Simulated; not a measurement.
Program: an electronic-structure code.

Input file:

```yaml
crystal:
  periodic: [false, false, false]
  atoms:
    - { symbol: B, position_ang: [0.30589, -0.061017, 0.280165] }
    - { symbol: H, position_ang: [-0.051064, -0.672611, 1.271003] }
    - { symbol: "N", position_ang: [1.659934, 0.041832, -0.063869] }
    - { symbol: H, position_ang: [2.400177, -0.384357, 0.490759] }
    - { symbol: H, position_ang: [1.98663, 0.548181, -0.888268] }
    - { symbol: F, position_ang: [-0.622869, 0.527971, -0.499391] }
basis:
  gaussian: { orbitals: def2-SVP }
hamiltonian:
  xc: pbe
  dispersion: d4
neb:
  order_check: false
  images: 5
  f_tol: 0.5
  max_iterations: 8
  final_atoms:
    - { symbol: B, position_ang: [-0.83648321, 0.16841302, 0.18212466] }
    - { symbol: H, position_ang: [1.41665321, -0.14064304, 1.22850696] }
    - { symbol: "N", position_ang: [2.11953621, -0.13239273, 0.47622554] }
    - { symbol: H, position_ang: [1.84730317, -0.87467227, -0.18098402] }
    - { symbol: H, position_ang: [1.99897305, 0.76073123, -0.01876443] }
    - { symbol: F, position_ang: [-0.86728444, 0.21856278, -1.09670971] }
  initial_path:
    images:
      - { positions_ang: [[0.30589, -0.061017, 0.280165], [-0.051064, -0.672611, 1.271003], [1.659934, 0.041832, -0.063869], [2.400177, -0.384357, 0.490759], [1.98663, 0.548181, -0.888268], [-0.622869, 0.527971, -0.499391]] }
      - { positions_ang: [[0.2043001, -0.03279532, 0.1842318], [0.19162717, -0.43510698, 1.2496258], [1.68615324, 0.02137423, 0.02298513], [2.32708132, -0.57528735, 0.31900708], [2.06367564, 0.65771845, -0.62698736], [-0.79413948, 0.36409597, -0.55846345]] }
      - { positions_ang: [[0.1027102, -0.00457364, 0.08829859], [0.43431835, -0.19760297, 1.2282486], [1.71237249, 0.00091646, 0.10983926], [2.25398564, -0.7662177, 0.14725515], [2.14072129, 0.7672559, -0.36570671], [-0.96540996, 0.20022094, -0.6175359]] }
      - { positions_ang: [[0.00112029, 0.02364804, -0.00763461], [0.67700952, 0.03990105, 1.2068714], [1.73859173, -0.0195413, 0.19669339], [2.18088996, -0.95714804, -0.02449677], [2.21776693, 0.87679335, -0.10442607], [-1.13668044, 0.03634591, -0.67660835]] }
      - { positions_ang: [[-0.27808087, 0.07190303, 0.05561848], [0.92355742, -0.02028031, 1.21408325], [1.86557323, -0.05715845, 0.28987077], [2.06969437, -0.92965612, -0.07665918], [2.14483564, 0.83810598, -0.07587219], [-1.04688177, 0.09708487, -0.81664213]] }
      - { positions_ang: [[-0.55728204, 0.12015803, 0.11887157], [1.17010531, -0.08046168, 1.22129511], [1.99255472, -0.09477559, 0.38304816], [1.95849877, -0.90216419, -0.1288216], [2.07190434, 0.7994186, -0.04731831], [-0.9570831, 0.15782383, -0.95667592]] }
      - { positions_ang: [[-0.83648321, 0.16841302, 0.18212466], [1.41665321, -0.14064304, 1.22850696], [2.11953621, -0.13239273, 0.47622554], [1.84730317, -0.87467227, -0.18098402], [1.99897305, 0.76073123, -0.01876443], [-0.86728444, 0.21856278, -1.09670971]] }
  spring: -5.0
```

Command:

```bash
$ dft run input.yaml --threads 1 --pin off --max-ram 2048MiB --backend cpu --events-out ev --progress --plain --runs-dir out
```

Task: What happens when this is run?

Result: The program refused the input.

```
Error: invalid value for `neb.spring`: must be finite and > 0; got -5 eV/Å²
```

Run time: the PBE-D4/def2-SVP path search behind this (6 atoms in its input) lasted 0.02 s of wall time on one thread of Arm Neoverse V2. The host was shared, and the program was a development build.
